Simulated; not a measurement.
**How the lattice constant a of diamond (C, relaxed from a beta-Sn-type start, Fd-3m, No. 227, 2 atoms in the primitive cell; a is that of the cubic cell) moves with the method**

No measured value is used here.

```
level (code)         value (Å)
-------------------  ---------
PBE             3.572
PBEsol          3.554
PBE-D3(BJ)      3.557
r²SCAN          3.560
```

The program's density-functional and Hartree–Fock values are scalar-relativistic unless marked +SOC, with PAW data made under PBE.

The start was made by putting carbon into the beta-Sn prototype; under PBEsol and r²SCAN it relaxed to the diamond structure, and the PBE and PBE-D3(BJ) runs started close to diamond already, so these values don't describe a beta-Sn phase of carbon.

The program is a quantum-chemistry and plane-wave code.
